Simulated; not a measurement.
Reactions of `CN=CC(C)=N`.

Gas-phase electronic energies from the program, PBE0-D4/def2-TZVP geometries. CCSD(T)/CBS is the MP2 limit (def2-TZVPP, def2-QZVPP) plus CCSD(T) − MP2 in def2-TZVPP, frozen cores. This one scheme is used for every species, atoms too. Double bonds are as drawn, so ΔE can hold a change between cis and trans. Functionals use def2-TZVPP. Open shells (•) are unrestricted, without spin–orbit coupling. Spin–orbit coupling would lower the free atoms: a little for C. Each species was taken in one conformer, which may not be the lowest.

```json
{"reaction": "`CN=CC(C)=N` + `C=N` → `C=NC(C)=N` + `C=NC`", "ωB97M-V (kJ/mol)": "18", "PBE0-D4 (kJ/mol)": "17", "ωB97X-V (kJ/mol)": "17"}
{"reaction": "`CN=CC(C)=N` → `CNCC=C=N`", "ωB97M-V (kJ/mol)": "81", "PBE0-D4 (kJ/mol)": "77", "ωB97X-V (kJ/mol)": "84"}
{"reaction": "`CN=CC(C)=N` → `CC1(N)CC1=N`", "ωB97M-V (kJ/mol)": "95", "PBE0-D4 (kJ/mol)": "86", "ωB97X-V (kJ/mol)": "91"}
{"reaction": "`CN=CC(C)=N` + NH₃ → `CC(=N)N` + `C=NC`", "ωB97M-V (kJ/mol)": "13", "PBE0-D4 (kJ/mol)": "12", "ωB97X-V (kJ/mol)": "11"}
{"reaction": "`CN=CC(C)=N` → `C/N=C\\C=N\\C`", "ωB97M-V (kJ/mol)": "61", "PBE0-D4 (kJ/mol)": "57", "ωB97X-V (kJ/mol)": "60"}
{"reaction": "`CN=CC(C)=N` + `CCl` → `C/N=C\\CCl` + `CC=N`", "ωB97M-V (kJ/mol)": "47", "PBE0-D4 (kJ/mol)": "47", "ωB97X-V (kJ/mol)": "47"}
{"reaction": "`CN=CC(C)=N` → 4 C• + 8 H• + 2 N•", "ωB97M-V (kJ/mol)": "5707", "PBE0-D4 (kJ/mol)": "5738", "ωB97X-V (kJ/mol)": "5699"}
{"reaction": "`CN=CC(C)=N` + H₂S → `C/N=C/S` + `CC=N`", "ωB97M-V (kJ/mol)": "36", "PBE0-D4 (kJ/mol)": "33", "ωB97X-V (kJ/mol)": "36"}
{"reaction": "`CN=CC(C)=N` → `C=C(C)NC=N`", "ωB97M-V (kJ/mol)": "-15", "PBE0-D4 (kJ/mol)": "-21", "ωB97X-V (kJ/mol)": "-12"}
{"reaction": "`CN=CC(C)=N` → `C#CN(C)CN`", "ωB97M-V (kJ/mol)": "146", "PBE0-D4 (kJ/mol)": "149", "ωB97X-V (kJ/mol)": "150"}
```

**Question.** Give the CCSD(T)/CBS values in the same order. (Best estimate.)

**Answer.** The calculation gave: 21, 88, 101, 20, 60, 47, 5672, 37, -10, 146 kJ/mol.

Largest T1 diagnostic: 0.013, for `C=NC(C)=N`.

Wall times of runs on species here (3 to 14 atoms): PBE0-D4/def2-TZVPP single point (16 runs), 0.25 to 3.9 s each; B97M-V/def2-TZVPP single point (9 runs), 0.55 to 11 s each; wB97M-V/def2-TZVPP single point (16 runs), 0.7 to 15 s each; MP2/def2-QZVPP single point (12 runs), 6.5 to 40 s each; PBE0-D4/def2-TZVP relaxation (16 runs), 0.6 to 99 s each; CCSD(T)/def2-TZVPP single point (16 runs), 0.3 s to 18 min each. They ran on 2 to 4 threads of various AMD EPYC, Arm Neoverse and Intel Xeon processors (where recorded). Some hosts were shared, so the times are rough. The program was a development build.
